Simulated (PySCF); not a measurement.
Isomers of CHN, B3LYP-D3(BJ)/def2-TZVP minima; one conformer of each, the lowest of an xTB search, which can miss the lowest at this level.

A: N#C

B: [C-]#[NH+]

Codes used: PySCF for M06-2X. Values without a source in brackets are computed.

### Question
Put the candidates in order of electronic energy, lowest first, for M06-2X/def2-TZVPP.

### Answer
A (0.00 kcal/mol), B (12.82 kcal/mol)
